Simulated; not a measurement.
Born–Oppenheimer molecular dynamics of CH₂O₂ (5 atoms, charge 0, multiplicity 1). It goes on from the last frame of an earlier run, with new velocities.

All numbers below come from an electronic-structure code, RKS B3LYP-D4/cc-pVDZ.

| Item | Value |
| --- | --- |
| ensemble | NVT, Langevin thermostat |
| time step | 0.5 fs |
| steps asked | 400 |
| set temperature | 300 K |
| friction | 0.001 /fs |
| seed | 326852 |

First frame:

```xyz
5
Properties=species:S:1:pos:R:3
O -0.360 -0.439 1.206
C -0.247 -0.349 0.006
O 0.478 0.585 -0.601
H -0.567 -1.085 -0.741
H 0.657 1.307 0.052
```

Q: What does the run give?

A: The run went to its last step.

| Item | Value |
| --- | --- |
| steps done | 400 |
| time covered | 200 fs |
| mean temperature over the second half | 181 K |
| spread of the potential energy over the second half | 4.9 meV per atom |
| mean potential energy of the second half above the start | 1.7 meV per atom |

The mean temperature of the second half is 40 % below the set value. A run of 0.2 ps of so small a system gives no equilibrium averages.

Q: What happens to the structure?

A: The same pairs are bonded in the first frame and the last. Pairs count as bonded within 1.25 times the sum of covalent radii (0.12 Å more for H–H). This is one draw of velocities; another would differ in detail.

Q: How do temperature and energy run in time?

A: 
| time (fs) | T (K) | potential energy less start (eV) |
| --- | --- | --- |
| 0.0 | 240 | 0.000 |
| 10.0 | 304 | -0.046 |
| 20.0 | 260 | 0.004 |
| 30.0 | 188 | 0.040 |
| 40.0 | 247 | -0.018 |
| 50.0 | 154 | 0.039 |
| 60.0 | 192 | 0.000 |
| 70.0 | 205 | -0.006 |
| 80.0 | 186 | 0.004 |
| 90.0 | 216 | -0.002 |
| 100.0 | 198 | 0.000 |
| 110.0 | 217 | -0.025 |
| 120.0 | 138 | 0.032 |
| 130.0 | 182 | 0.000 |
| 140.0 | 208 | -0.012 |
| 150.0 | 168 | 0.018 |
| 160.0 | 153 | 0.022 |
| 170.0 | 134 | 0.049 |
| 180.0 | 202 | 0.018 |
| 190.0 | 196 | 0.008 |
| 200.0 | 218 | -0.028 |

Time of the run: 7.8 min on 1 thread of Arm Neoverse N1, on a shared host, peak memory 0.089 GiB.
